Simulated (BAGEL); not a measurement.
# C4H10S (isopropyl methyl sulfide): RI-MP2/6-31G(d) (density fitting with cc-pvqz-jkfit, spherical functions)

What is the energy change on altering one bond length of C4H10S (isopropyl methyl sulfide) at RI-MP2/6-31G* (density fitting with cc-pvqz-jkfit, spherical functions)? 

The results are computed with BAGEL 1.2.2.

1 further run of the same task is left out (set aside as unsound or not needed).

## 1. Starting point

The species is C4H10S (15 atoms), meant as a singlet with charge 0. As SMILES, `CSC(C)C`. The shape is that of a PBE0-D4/def2-TZVP optimisation. This is one conformer, not always the lowest.

Bond lengths: C1–S2 1.797 Å, S2–C3 1.819 Å, C3–C4 1.519 Å, C3–C5 1.519 Å, C1–H6 1.091 Å, C1–H7 1.091 Å, C1–H8 1.091 Å, C3–H9 1.095 Å, C4–H10 1.094 Å, C4–H11 1.093 Å, C4–H12 1.091 Å, C5–H13 1.091 Å, C5–H14 1.094 Å, C5–H15 1.093 Å. Some angles: C1–S2–C3 102.5°, S2–C3–C4 112.7°, S2–C3–C5 112.7°, C4–C3–C5 112.2°, S2–C1–H6 112.1°, S2–C1–H7 112.1°, S2–C1–H8 105.9°, S2–C3–H9 101.2°, C4–C3–H9 108.6°, C5–C3–H9 108.6°.

## 2. The energy at RI-MP2/6-31G(d) (density fitting with cc-pvqz-jkfit, spherical functions)

The input, input.json:

```json
{ "bagel": [

{
  "title": "molecule",
  "basis": "6-31gs.json",
  "df_basis": "cc-pvqz-jkfit",
  "angstrom": true,
  "geometry": [
    { "atom": "C", "xyz": [      -1.869160,      -0.791070,       0.409210 ] },
    { "atom": "S", "xyz": [      -0.428270,      -0.731540,       1.481200 ] },
    { "atom": "C", "xyz": [       0.807260,       0.100050,       0.436330 ] },
    { "atom": "C", "xyz": [       1.177310,      -0.710950,      -0.793200 ] },
    { "atom": "C", "xyz": [       0.417530,       1.526010,       0.088350 ] },
    { "atom": "H", "xyz": [      -2.222190,       0.205440,       0.140690 ] },
    { "atom": "H", "xyz": [      -1.685860,      -1.376850,      -0.492490 ] },
    { "atom": "H", "xyz": [      -2.650760,      -1.286910,       0.985970 ] },
    { "atom": "H", "xyz": [       1.670670,       0.127880,       1.109990 ] },
    { "atom": "H", "xyz": [       2.003000,      -0.232500,      -1.328500 ] },
    { "atom": "H", "xyz": [       0.337080,      -0.779420,      -1.488800 ] },
    { "atom": "H", "xyz": [       1.479560,      -1.723430,      -0.522520 ] },
    { "atom": "H", "xyz": [       0.178340,       2.100250,       0.984340 ] },
    { "atom": "H", "xyz": [       1.237250,       2.025520,      -0.436770 ] },
    { "atom": "H", "xyz": [      -0.451740,       1.547510,      -0.573800 ] }
  ]
},

{
  "title": "hf"
},

{
  "title": "mp2",
  "ncore": 9
}

]}
```

The basis set 6-31G* is read from a file made from the Basis Set Exchange's data (not shown).

The run is started by

```
$ BAGEL_NUM_THREADS=1 BAGEL input.json > input.out
```

Output:

```text
* using 1 threads per process

  ===============================================================
  ===============================================================

  *** Geometry ***

  { "atom" : "C", "xyz" : [     -3.532200,     -1.494906,      0.773295 ] },
  { "atom" : "S", "xyz" : [     -0.809313,     -1.382410,      2.799062 ] },
  { "atom" : "C", "xyz" : [      1.525500,      0.189067,      0.824544 ] },
  { "atom" : "C", "xyz" : [      2.224793,     -1.343501,     -1.498931 ] },
  { "atom" : "C", "xyz" : [      0.789017,      2.883741,      0.166957 ] },
  { "atom" : "H", "xyz" : [     -4.199330,      0.388225,      0.265866 ] },
  { "atom" : "H", "xyz" : [     -3.185814,     -2.601869,     -0.930671 ] },
  { "atom" : "H", "xyz" : [     -5.009210,     -2.431907,      1.863213 ] },
  { "atom" : "H", "xyz" : [      3.157109,      0.241658,      2.097577 ] },
  { "atom" : "H", "xyz" : [      3.785121,     -0.439361,     -2.510501 ] },
  { "atom" : "H", "xyz" : [      0.636989,     -1.472890,     -2.813424 ] },
  { "atom" : "H", "xyz" : [      2.795963,     -3.256811,     -0.987420 ] },
  { "atom" : "H", "xyz" : [      0.337014,      3.968897,      1.860133 ] },
  { "atom" : "H", "xyz" : [      2.338064,      3.827678,     -0.825376 ] },
  { "atom" : "H", "xyz" : [     -0.853665,      2.924370,     -1.084325 ] },

  Number of auxiliary basis functions:     1082

  Since a DF basis is specified, we compute 2- and 3-index integrals:
    o Being stored without compression. Storage requirement is 0.076 GB

  Number of basis functions:       94
  Number of electrons      :       50

    * METHOD: MOLECULE                             1.68

  *** RHF ***

  === Nuclear Repulsion ===
   243.9224101461

      * DIIS with orbital gradients will be used.

  === RHF iteration (6-31gs.json) ===
      0       -554.67660229          0.01249276           0.27
      1       -554.78619531          0.00411434           0.27
      2       -554.79849654          0.00153216           0.27
      3       -554.80024362          0.00019936           0.27
      4       -554.80027948          0.00006080           0.27
      5       -554.80028328          0.00001393           0.27
      6       -554.80028352          0.00000482           0.27
      7       -554.80028355          0.00000138           0.27
      8       -554.80028356          0.00000042           0.27
      9       -554.80028356          0.00000015           0.27
     10       -554.80028356          0.00000006           0.27
     11       -554.80028356          0.00000002           0.27
     12       -554.80028356          0.00000001           0.27
    * SCF iteration converged.

    * Permanent dipole moment:
           (    0.003665,    -0.259922,     0.656711) a.u.

    * METHOD: HF                                   4.00

  *** RHF ***

  === Nuclear Repulsion ===
   243.9224101461

      * DIIS with orbital gradients will be used.

  === RHF iteration (6-31gs.json) ===
      0       -554.80028356          0.00000000           0.27
    * SCF iteration converged.

    * Permanent dipole moment:
           (    0.003664,    -0.259922,     0.656711) a.u.

  === DF-MP2 calculation ===

    * freezing 9 orbitals
    * 3-index integral transformation done
    * assembly done

      MP2 correlation energy:   -0.6473353382      0.18

      MP2 total energy:       -555.4476188951

    * METHOD: MP2                                  0.75

  ===============================================================
```

Wall time 6.6 s (1 thread of Arm Neoverse V1, shared host); peak memory 0.27 GiB.

## 3. The distorted shape

The input, calc.json:

```json
{ "bagel": [

{
  "title": "molecule",
  "basis": "6-31gs.json",
  "df_basis": "cc-pvqz-jkfit",
  "angstrom": "true",
  "geometry": [
    { "atom": "C", "xyz": [   -1.586728,   -1.588301,    0.624032 ] },
    { "atom": "S", "xyz": [   -0.145838,   -1.528771,    1.696022 ] },
    { "atom": "C", "xyz": [    1.089692,   -0.697181,    0.651152 ] },
    { "atom": "C", "xyz": [    1.459742,   -1.508181,   -0.578378 ] },
    { "atom": "C", "xyz": [    0.699962,    0.728779,    0.303172 ] },
    { "atom": "H", "xyz": [   -2.222190,    0.205440,    0.140690 ] },
    { "atom": "H", "xyz": [   -1.403428,   -2.174081,   -0.277668 ] },
    { "atom": "H", "xyz": [   -2.368328,   -2.084141,    1.200792 ] },
    { "atom": "H", "xyz": [    1.953102,   -0.669351,    1.324812 ] },
    { "atom": "H", "xyz": [    2.285432,   -1.029731,   -1.113678 ] },
    { "atom": "H", "xyz": [    0.619512,   -1.576651,   -1.273978 ] },
    { "atom": "H", "xyz": [    1.761992,   -2.520661,   -0.307698 ] },
    { "atom": "H", "xyz": [    0.460772,    1.303019,    1.199162 ] },
    { "atom": "H", "xyz": [    1.519682,    1.228289,   -0.221948 ] },
    { "atom": "H", "xyz": [   -0.169308,    0.750279,   -0.358978 ] }
  ]
},
{ "title": "hf" },
{ "title": "mp2", "ncore": 9 }

]}
```

The basis set 6-31G* is read from a file made from the Basis Set Exchange's data (not shown).

The run is started by

```
$ BAGEL_NUM_THREADS=1 BAGEL calc.json > calc.out
```

Output:

```text
* using 1 threads per process

  ===============================================================
  ===============================================================

  *** Geometry ***

  { "atom" : "C", "xyz" : [     -2.998481,     -3.001454,      1.179250 ] },
  { "atom" : "S", "xyz" : [     -0.275594,     -2.888958,      3.205017 ] },
  { "atom" : "C", "xyz" : [      2.059219,     -1.317481,      1.230499 ] },
  { "atom" : "C", "xyz" : [      2.758513,     -2.850049,     -1.092976 ] },
  { "atom" : "C", "xyz" : [      1.322736,      1.377193,      0.572912 ] },
  { "atom" : "H", "xyz" : [     -4.199330,      0.388225,      0.265866 ] },
  { "atom" : "H", "xyz" : [     -2.652095,     -4.108418,     -0.524716 ] },
  { "atom" : "H", "xyz" : [     -4.475491,     -3.938456,      2.269168 ] },
  { "atom" : "H", "xyz" : [      3.690828,     -1.264890,      2.503532 ] },
  { "atom" : "H", "xyz" : [      4.318841,     -1.945910,     -2.104546 ] },
  { "atom" : "H", "xyz" : [      1.170708,     -2.979439,     -2.407470 ] },
  { "atom" : "H", "xyz" : [      3.329682,     -4.763359,     -0.581465 ] },
  { "atom" : "H", "xyz" : [      0.870733,      2.462349,      2.266088 ] },
  { "atom" : "H", "xyz" : [      2.871783,      2.321130,     -0.419421 ] },
  { "atom" : "H", "xyz" : [     -0.319946,      1.417822,     -0.678370 ] },

  Number of auxiliary basis functions:     1082

  Since a DF basis is specified, we compute 2- and 3-index integrals:
    o Being stored without compression. Storage requirement is 0.076 GB

  Number of basis functions:       94
  Number of electrons      :       50

    * METHOD: MOLECULE                             1.70

  *** RHF ***

  === Nuclear Repulsion ===
   241.4034585478

      * DIIS with orbital gradients will be used.

  === RHF iteration (6-31gs.json) ===
      0       -554.53044974          0.01227092           0.27
      1       -554.64006943          0.00429782           0.27
      2       -554.65386145          0.00165773           0.27
      3       -554.65618229          0.00030315           0.27
      4       -554.65629593          0.00011141           0.27
      5       -554.65632417          0.00003425           0.27
      6       -554.65632711          0.00001595           0.27
      7       -554.65632749          0.00000465           0.27
      8       -554.65632755          0.00000147           0.27
      9       -554.65632755          0.00000058           0.27
     10       -554.65632755          0.00000024           0.27
     11       -554.65632755          0.00000010           0.27
     12       -554.65632755          0.00000004           0.27
     13       -554.65632755          0.00000002           0.27
     14       -554.65632755          0.00000001           0.27
    * SCF iteration converged.

    * Permanent dipole moment:
           (   -0.376193,     0.207473,     0.437763) a.u.

    * METHOD: HF                                   4.57

  *** RHF ***

  === Nuclear Repulsion ===
   241.4034585478

      * DIIS with orbital gradients will be used.

  === RHF iteration (6-31gs.json) ===
      0       -554.65632755          0.00000000           0.27
    * SCF iteration converged.

    * Permanent dipole moment:
           (   -0.376193,     0.207473,     0.437763) a.u.

  === DF-MP2 calculation ===

    * freezing 9 orbitals
    * 3-index integral transformation done
    * assembly done

      MP2 correlation energy:   -0.6643681926      0.18

      MP2 total energy:       -555.3206957439

    * METHOD: MP2                                  0.76

  ===============================================================
```

It took 7.2 s on 1 thread of Arm Neoverse V1, shared host; peak memory 0.27 GiB.

## 4. Summary of results

At RI-MP2/6-31G* (density fitting with cc-pvqz-jkfit, spherical functions), 9 core orbitals frozen:

| quantity | value |
| --- | --- |
| first shape: total energy | -555.44762 Eh |
| first shape: correlation energy (9 core orbitals frozen) | -647.3 mEh |
| distorted shape: total energy | -555.32070 Eh |
| distorted shape: correlation energy (9 core orbitals frozen) | -664.4 mEh |
| energy change with the C1–H6 bond stretched from 1.091 to 1.963 Å | 3.454 eV |

One bond (distorted shape) is far stretched, which a spin-restricted single reference describes badly; perturbation theory on it can break down and give far too much correlation. With the C1–H6 bond stretched from 1.091 to 1.963 Å the energy rises by 3.45 eV (80 kcal/mol). The first shape isn't relaxed at this level, so the change isn't measured from a minimum. A restricted reference can't describe the breaking bond well at this length.
